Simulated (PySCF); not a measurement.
**SiH3O (SMILES O[SiH2]) at UCCSD(T)/STO-3G**

What is the energy change on altering one bond length of SiH3O at UCCSD(T)/STO-3G? The job is set up through a Python script.

The results are computed with PySCF 2.14.0.

10 further runs of the same task are left out: 10 set aside as unsound or not needed.

## (1) The system as given

SiH3O has 5 atoms, charge 0, and is taken as a doublet. As SMILES, `O[SiH2]`. The shape is that of a GFN2-xTB optimisation. This is one conformer, not always the lowest.

Bond lengths: O1–Si2 1.639 Å, O1–H3 0.952 Å, Si2–H4 1.458 Å, Si2–H5 1.448 Å. Angles: O1–Si2–H4 110.9°, O1–Si2–H5 101.7°, Si2–O1–H3 122.7°, H4–Si2–H5 117.6°.

## (2) The energy at UCCSD(T)/STO-3G

File run.py:

```python
from pyscf import gto, cc

mol = gto.M(
    atom='''
O        0.557310      -0.433760       0.798460
Si       0.001930       0.341950      -0.533940
H        0.725690      -1.370660       0.814800
H       -1.244820      -0.253580      -1.000760
H       -0.040110       1.716040      -0.078560
''',
    max_memory=1860,
    charge=0,
    basis='sto-3g',
    spin=1,
    verbose=4,
)

mf = mol.UHF()
mf.conv_tol = 1e-10
mf.kernel()
if not mf.converged:
    mf = mf.newton().run(mf.mo_coeff, mf.mo_occ)

mycc = cc.CCSD(mf, frozen=6)
mycc.kernel()
e_t = mycc.ccsd_t()
energy = mycc.e_tot + e_t
print('Final energy', energy)
```

On the command line:

```
$ OMP_NUM_THREADS=1 python run.py
```

What it wrote:

```text
PySCF version 2.14.0

[INPUT] num. atoms = 5
[INPUT] num. electrons = 25
[INPUT] charge = 0
[INPUT] spin (= nelec alpha-beta = 2S) = 1
[INPUT] symmetry False subgroup None
[INPUT] Mole.unit = angstrom
[INPUT] Symbol           X                Y                Z      unit          X                Y                Z       unit  Magmom
[INPUT]  1 O      0.557310000000  -0.433760000000   0.798460000000 AA    1.053163266481  -0.819687603791   1.508870721420 Bohr   0.0
[INPUT]  2 Si     0.001930000000   0.341950000000  -0.533940000000 AA    0.003647171420   0.646191848295  -1.009000366950 Bohr   0.0
[INPUT]  3 H      0.725690000000  -1.370660000000   0.814800000000 AA    1.371355351336  -2.590172009896   1.539748846296 Bohr   0.0
[INPUT]  4 H     -1.244820000000  -0.253580000000  -1.000760000000 AA   -2.352368874381  -0.479196750667  -1.891162316420 Bohr   0.0
[INPUT]  5 H     -0.040110000000   1.716040000000  -0.078560000000 AA   -0.075796914856   3.242845618799  -0.148456884346 Bohr   0.0

nuclear repulsion = 58.0136675160382
number of shells = 11
number of NR pGTOs = 51
number of NR cGTOs = 17
basis = sto-3g
ecp = {}

******** <class 'pyscf.scf.uhf.UHF'> ********
method = UHF
initial guess = minao
damping factor = 0
level_shift factor = 0
DIIS = <class 'pyscf.scf.diis.CDIIS'>
diis_start_cycle = 1
diis_space = 8
diis_damp = 0
SCF conv_tol = 1e-10
SCF conv_tol_grad = None
SCF max_cycles = 50
direct_scf = True
direct_scf_tol = 1e-13
number electrons alpha = 13  beta = 12
Set gradient conv threshold to 1e-05
init E= -360.915775404418
[... the frontier-level lines of each cycle are left out ...]

cycle= 1 E= -361.060532430783  delta_E= -0.145  |g|= 0.283  |ddm|= 1.85
cycle= 2 E= -361.119497879437  delta_E= -0.059  |g|= 0.0788  |ddm|= 0.518
cycle= 3 E= -361.124660560515  delta_E= -0.00516  |g|= 0.0191  |ddm|= 0.133
cycle= 4 E= -361.125341459829  delta_E= -0.000681  |g|= 0.00589  |ddm|= 0.0636
cycle= 5 E= -361.125431496134  delta_E= -9e-05  |g|= 0.00266  |ddm|= 0.0225
cycle= 6 E= -361.125451712378  delta_E= -2.02e-05  |g|= 0.000767  |ddm|= 0.0133
cycle= 7 E= -361.125453177176  delta_E= -1.46e-06  |g|= 0.000206  |ddm|= 0.00347
cycle= 8 E= -361.125453292833  delta_E= -1.16e-07  |g|= 4.52e-05  |ddm|= 0.00106
cycle= 9 E= -361.125453298021  delta_E= -5.19e-09  |g|= 1.47e-05  |ddm|= 0.000219
cycle= 10 E= -361.12545329857  delta_E= -5.5e-10  |g|= 5.6e-06  |ddm|= 6.04e-05
cycle= 11 E= -361.125453298655  delta_E= -8.42e-11  |g|= 1.95e-06  |ddm|= 2.61e-05
Extra cycle  E= -361.125453298661  delta_E= -6.37e-12  |g|= 1.23e-06  |ddm|= 4.26e-06
converged SCF energy = -361.125453298661  <S^2> = 0.75164234  2S+1 = 2.0016417

******** <class 'pyscf.cc.uccsd.UCCSD'> ********
CC2 = 0
CCSD nocc = (np.int64(7), np.int64(6)), nmo = (11, 11)
frozen orbitals 6
max_cycle = 50
direct = 0
conv_tol = 1e-07
conv_tol_normt = 1e-06
diis_space = 6
diis_start_cycle = 0
diis_start_energy_diff = 1e+09
Init t2, MP2 energy = -0.0643823063741158
Init E_corr(UCCSD) = -0.0643823063757427
cycle = 1  E_corr(UCCSD) = -0.0783901489763303  dE = -0.0140078426  norm(t1,t2) = 0.0646233
cycle = 2  E_corr(UCCSD) = -0.0840905887504516  dE = -0.00570043977  norm(t1,t2) = 0.0246078
cycle = 3  E_corr(UCCSD) = -0.0871170369980733  dE = -0.00302644825  norm(t1,t2) = 0.0133323
cycle = 4  E_corr(UCCSD) = -0.0876150850355379  dE = -0.000498048037  norm(t1,t2) = 0.00465314
cycle = 5  E_corr(UCCSD) = -0.087454410115723  dE = 0.00016067492  norm(t1,t2) = 0.00259094
cycle = 6  E_corr(UCCSD) = -0.0874712772818813  dE = -1.68671662e-05  norm(t1,t2) = 0.000672241
cycle = 7  E_corr(UCCSD) = -0.0874701781019054  dE = 1.09917998e-06  norm(t1,t2) = 0.000235884
cycle = 8  E_corr(UCCSD) = -0.0874713714070554  dE = -1.19330515e-06  norm(t1,t2) = 9.91903e-05
cycle = 9  E_corr(UCCSD) = -0.0874710492198684  dE = 3.22187187e-07  norm(t1,t2) = 4.29532e-05
cycle = 10  E_corr(UCCSD) = -0.0874711377949044  dE = -8.8575036e-08  norm(t1,t2) = 1.4612e-05
cycle = 11  E_corr(UCCSD) = -0.0874710280231987  dE = 1.09771706e-07  norm(t1,t2) = 5.0636e-06
cycle = 12  E_corr(UCCSD) = -0.0874708813967226  dE = 1.46626476e-07  norm(t1,t2) = 1.96446e-06
cycle = 13  E_corr(UCCSD) = -0.0874708504475439  dE = 3.09491787e-08  norm(t1,t2) = 6.83847e-07
UCCSD converged
E(UCCSD) = -361.2129241491086  E_corr = -0.08747085044754391
UCCSD(T) correction = -0.0017641739570328
Final energy -361.2146883230656
```

It took 0.66 s on 1 thread of Arm Neoverse V2, shared host; peak memory 0.12 GiB.

## (3) The distorted shape

File mol.xyz:

```xyz
5

O      0.632981    -2.907085    -0.021212
Si     0.077601    -2.131375    -1.353612
H      0.801361    -3.843985    -0.004872
H     -1.169149    -2.726905    -1.820432
H     -0.040110     1.716040    -0.078560
```

File calc.py:

```python
from pyscf import gto, cc

mol = gto.M(
    atom='mol.xyz',
    basis='sto-3g',
    verbose=3,
    max_memory=1860,
    spin=1,
    charge=0,
)

hf = mol.UHF()
hf.conv_tol = 1e-10
hf.kernel()
if not hf.converged:
    hf = hf.newton().run(hf.mo_coeff, hf.mo_occ)

mycc = cc.CCSD(hf, frozen=6)
mycc.kernel()
e_t = mycc.ccsd_t()
energy = mycc.e_tot + e_t
print(f'total energy: {energy:.8f} hartree')
```

On the command line:

```
$ OMP_NUM_THREADS=1 python calc.py
```

What it wrote:

```text
converged SCF energy = -360.994290071082  <S^2> = 0.75003467  2S+1 = 2.0000347
E(UCCSD) = -361.0840700971862  E_corr = -0.08978002610468273
UCCSD(T) correction = -0.00310920728394695
total energy: -361.08717930 hartree
```

Run time: 0.72 s. Hardware: 1 thread of Arm Neoverse V2, shared host; peak memory 0.12 GiB.

## (4) What came out

At UCCSD(T)/STO-3G, 6 core orbitals frozen:

| quantity | value |
| --- | --- |
| first shape: total energy | -361.21469 Eh |
| first shape: dipole moment (Hartree–Fock density) | 1.66 D |
| first shape: HOMO energy (Hartree–Fock orbitals) (highest over α and β) | -5.69 eV |
| first shape: LUMO energy (Hartree–Fock orbitals) (lowest over α and β) | 6.71 eV |
| first shape: correlation energy (6 core orbitals frozen) | -89.2 mEh |
| first shape: (T) correction | -1.76 mEh |
| first shape: ⟨S²⟩ of the reference determinant | 0.752 |
| first shape: T1 diagnostic | 0.017 |
| distorted shape: total energy | -361.08718 Eh |
| distorted shape: dipole moment (Hartree–Fock density) | 1.54 D |
| distorted shape: HOMO energy (Hartree–Fock orbitals) (highest over α and β) | -5.39 eV |
| distorted shape: LUMO energy (Hartree–Fock orbitals) (lowest over α and β) | 6.62 eV |
| distorted shape: correlation energy (6 core orbitals frozen) | -92.9 mEh |
| distorted shape: (T) correction | -3.11 mEh |
| distorted shape: ⟨S²⟩ of the reference determinant | 0.750 |
| distorted shape: T1 diagnostic | 0.023 |
| energy change with the Si2–H5 bond stretched from 1.448 to 4.055 Å | 3.470 eV |

**Reading.** With the Si2–H5 bond stretched from 1.448 to 4.055 Å the energy rises by 3.47 eV (80 kcal/mol). The first shape isn't relaxed at this level, so the change isn't measured from a minimum. The minimal basis adds a large error of its own. Mulliken charges (first shape) of the mean-field density run from -0.50 on O1 to +0.67 on Si2. The triples (first shape) make up 2.0 % of the correlation energy. The triples (distorted shape) make up 3.3 % of the correlation energy.
